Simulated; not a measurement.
Input file for the program: R-B97M-V/def2-TZVPP on CHN (SMILES [C-]#[NH+]).

Input:
```yaml
crystal:
  periodic: [false, false, false]
  atoms:
    - {symbol: C, position_ang: [1.10850573, -0.00145659, 0.00000000]}
    - {symbol: N, position_ang: [-0.05553633, -0.00001724, -0.00000000]}
    - {symbol: H, position_ang: [-1.05296941, 0.00147382, 0.00000000]}
basis:
  gaussian:
    orbitals: def2-TZVPP
hamiltonian:
  xc: {name: B97M-V}
scf: {lower_state_search: off}
```

### Question
What total energy does the run end on?

### Answer
-93.4300 hartree.
